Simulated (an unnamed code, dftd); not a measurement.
Reaction: CH6BN (SMILES BNC) → BNH3 (SMILES B[NH], doublet) + CH3 (SMILES [CH3], doublet) (the C-N bond breaks)
Each species at its own B3LYP-D3(BJ)/def2-TZVP minimum (unnamed code).

Wanted: bond dissociation energy (electronic), in kcal/mol. Radicals and triplets start from unrestricted determinants; spin-orbit coupling is neglected. CBS(X,Y): correlation extrapolated as X^-3, Hartree-Fock from the larger set. A bracket is a step between two methods taken in the basis named. The functionals are non-relativistic, so their misses hold any scalar relativity. Double hybrids freeze cores in their MP2 part. '+ core + X2C': CCSD(T) terms for core correlation (cc-pwCVTZ) and scalar relativity (cc-pVTZ-DK).

Compared with CCSD(T)/CBS(cc-pVTZ,cc-pVQZ) + [CCSDT(Q) - CCSD(T)]/cc-pVDZ + core + X2C (unnamed code): 102.3 kcal/mol.

Rank these levels by how close they come to it, closest first: B3LYP/def2-TZVPD (unnamed code); PBE/def2-TZVPD (unnamed code); PBE0-D4/def2-TZVPD (unnamed code + dftd4); B2PLYP/def2-TZVPD (unnamed code); r2SCANh-D4/def2-TZVPD (unnamed code + dftd4).

PBE0-D4/def2-TZVPD (99.0 kcal/mol, difference -3.3), B2PLYP/def2-TZVPD (98.2 kcal/mol, difference -4.1), PBE/def2-TZVPD (96.8 kcal/mol, difference -5.5), B3LYP/def2-TZVPD (93.7 kcal/mol, difference -8.6), r2SCANh-D4/def2-TZVPD (92.1 kcal/mol, difference -10.2)…
